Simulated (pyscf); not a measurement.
5 gas-phase steps of one pattern: hydrogen abstraction on the doublet surface, H–H broken and H–O formed. Single points on ωB97X-D3(BJ)/def2-SVP structures (PySCF, gas phase). Electronic energies in eV, from the separated reactants; ΔE‡ and ΔE at ωB97M-D3(BJ)/def2-TZVP. Rows were drawn at random from the steps of this pattern with a verified saddle, stable references and no exit in the data more than 5 kcal/mol lower.

```json
[
 {"row": "1", "step": "•O–Al(OH)–F + H₂ -> HO–Al(OH)–F + H•", "ΔE": "-0.82", "ΔE‡": "0.09"},
 {"row": "2", "step": "•O–Ga(F)–F + H₂ → HO–Ga(F)–F + H•", "ΔE": "-0.70", "ΔE‡": "0.10"},
 {"row": "3", "step": "•O–In(Cl)–Cl + H₂ -> HO–In(Cl)–Cl + H•", "ΔE": "-0.59", "ΔE‡": "0.13"},
 {"row": "4", "step": "H₂B–O• + H₂ → H₂B–OH + H•", "ΔE": "+0.09", "ΔE‡": "0.65"},
 {"row": "5", "step": "[O=Si–OH]• + H₂ → HO–Si:–OH [singlet] + H•", "ΔE": "+0.22", "ΔE‡": "?"}
]
```

Q: Fit ΔE‡ = a + b·ΔE to the other rows and predict row 5.

A: Over the 4 complete rows the means are -0.51 (ΔE) and 0.24 (ΔE‡); least squares gives b = 0.66 and a = 0.58 eV, with residuals of 0.04 eV (root mean square; largest 0.06, row 3). For row 5: 0.58 + 0.66 × (+0.22) = 0.73 eV, an extrapolation. The computed barrier is 0.81 eV, 0.08 over the line. The slope rests almost wholly on row 4: the other three steps are clustered at strongly negative ΔE, with low barriers that barely change. So it says little about how early or late the saddles are. Each barrier is that of the saddle found. Elements up to Kr have no core potential and no relativistic terms here. Elements past Kr carry the def2 core potentials, without spin-orbit coupling.
